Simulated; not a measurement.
**Worked example: the barrier**

An elementary step of CH5NO2S, singlet (CH₂O₂S ([OH][C]([OH])[S]) + NH₃ → CH₂O₂S ([O][C]([OH])[SH]) + NH₃; bonds formed: H1–N7, S5–H6; bonds broken: H1–O2, H6–N7). “Start” is the structure reached by relaxing down from the saddle towards the reactants; PBE0-D4/def2-TZVP structures. The saddle:

H1  (-1.257, 0.174, -0.071)
O2  (0.007, 0.602, 1.086)
C3  (1.108, 0.202, 0.706)
O4  (2.183, 0.440, 1.473)
S5  (1.468, -0.662, -0.742)
H6  (-0.229, -0.583, -1.126)
N7  (-1.394, -0.306, -0.984)
H8  (1.853, 0.924, 2.244)
H9  (-1.993, -1.117, -0.896)
H10  (-1.746, 0.327, -1.691)
(Å)

Program: an electronic-structure code. Basis: def2-TZVPP and def2-QZVPP. Cores are frozen in the correlated methods.

Energies in eV:

| quantity | saddle | start |
| --- | --- | --- |
| Hartree–Fock, triple zeta (X = 3) | -17486.12901 | -17486.54420 |
| Hartree–Fock, quadruple zeta (X = 4) | -17486.73874 | -17487.15370 |
| MP2 correlation, X = 3 | -28.64198 | -28.43954 |
| MP2 correlation, X = 4 | -30.87407 | -30.65709 |
| CCSD(T) correlation, X = 3 | -30.53261 | -30.37223 |

(1) Work out the barrier at the basis limit: extrapolate Hartree–Fock as E(X) = E∞ + A exp(−7.88 √X) and the MP2 correlation as E(X) = E∞ + B X^−2.97 (the exponents that Neese and Valeev fitted for def2-TZVPP and QZVPP), then add CCSD(T) − MP2 in triple zeta.

T1 diagnostic: at most 0.016.

Answers

(1) Each step is linear, so take the differences first (saddle − start): Hartree–Fock 0.41519 (X = 3) and 0.41496 (X = 4); MP2 correlation -0.20244 and -0.21698; CCSD(T) correlation -0.16038.
Two points give E∞ = E(4) + w [E(4) − E(3)], with w = 1/(exp(7.88 (2 − √3)) − 1) = 0.1377 for Hartree–Fock and w = 1/((4/3)^2.97 − 1) = 0.7407 for the correlation.
Hartree–Fock: 0.41496 + 0.1377 × (-0.00023) = 0.4149 eV.
MP2 correlation: -0.21698 + 0.7407 × (-0.01454) = -0.2277 eV.
CCSD(T) − MP2: -0.16038 − (-0.20244) = 0.0421 eV.
Sum: 0.4149 + (-0.2277) + 0.0421 = 0.2293 eV, or 5.29 kcal/mol. Plain CCSD(T) in triple zeta gives 0.2548 eV, so the larger basis shifts the result by -0.0255 eV.

Labels in which every atom is bracketed show which atoms are joined, not bond orders.

For scale, one of the runs: CCSD(T)/def2-TZVPP, 236 basis functions, launched by `dft run in.yaml --threads 4 --pin off --events-out ev --progress --plain --max-ram 9574MiB`. Time: 110 s of wall clock on 4 CPU threads of an Arm Neoverse V2; the host was shared. Peak host memory: 4.6 GiB.
